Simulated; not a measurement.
# A rate constant, worked out

An elementary step of AlH3SO, singlet (AlH₃SO ([OH][AlH][SH]) → AlHO ([OH][Al]) + H₂S; Al–S, Al–H broken or loosened, S–H formed or tightened). The start structure is the reactant molecule, and the electronic barrier above it is 2.969 eV by CCSD(T) at an estimated basis limit (MP2 extrapolated from triple and quadruple zeta, plus CCSD(T) − MP2 in triple zeta). Program: an electronic-structure code. Basis: def2-TZVPP and def2-QZVPP. Cores are frozen in the correlated methods. Extrapolation: Hartree–Fock as exp(−7.88 √X), correlation as X^−2.97. Harmonic wavenumbers at PBE0-D4/def2-TZVP, in cm⁻¹:

Start: 182, 240, 345, 470, 489, 568, 662, 684, 876, 1982, 2710, 3968.

Saddle: 1077i, 124, 160, 326, 355, 514, 606, 847, 857, 1504, 2714, 3921.

(1) Work out the transition-state-theory rate constant at 400 K from these numbers alone (harmonic vibrations; rotation, path degeneracy and anharmonicity left out), and the Wigner tunnelling factor. Use 1 cm⁻¹ = 1.2398 × 10⁻⁴ eV and k_B = 8.617 × 10⁻⁵ eV/K.

T1 diagnostic: at most 0.019. The restricted Hartree–Fock reference is unstable towards an unrestricted one at one or more of these structures. A large double-excitation amplitude points to some diradical character; no triplet was computed.

Answers

(1) Zero-point energies, half the sums: start 13176/2 cm⁻¹ = 0.8168 eV; saddle, real modes only, 11928/2 cm⁻¹ = 0.7394 eV.
Barrier with zero-point energy: 2.969 + 0.7394 − 0.8168 = 2.8916 eV.
k_BT = 0.03447 eV, so the barrier is 83.89 k_BT.
Vibrational partition functions from the zero-point level, ln q = −Σ ln(1 − exp(−hν/k_BT)): start 2.385, saddle 2.937.
k = (k_BT/h) exp(ln q‡ − ln q) exp(−E0/k_BT), with log₁₀(k_BT/h in s⁻¹) = 12.92: log₁₀ k = 12.92 + (0.552 − 83.89)/2.3026 = -23.27, so k ≈ 5 × 10^(-24) s⁻¹.
Wigner factor: 1 + (hν‡/k_BT)²/24 = 1 + (3.87)²/24 = 1.63, too large for this simple formula to be trusted. A change of 1 kcal/mol (0.043 eV) in the barrier would change k by a factor of 3.5 at this temperature.

Labels in which every atom is bracketed show which atoms are joined, not bond orders.

For scale, one of the runs: CCSD(T)/def2-TZVPP, 157 basis functions, launched by `dft run in.yaml --threads 2 --pin off --events-out ev --progress --plain --max-ram 4352MiB`. Time: 9.5 s of wall clock on 2 CPU threads of an Intel Xeon Platinum 8375C; the host was shared. Peak host memory: 1 GiB.
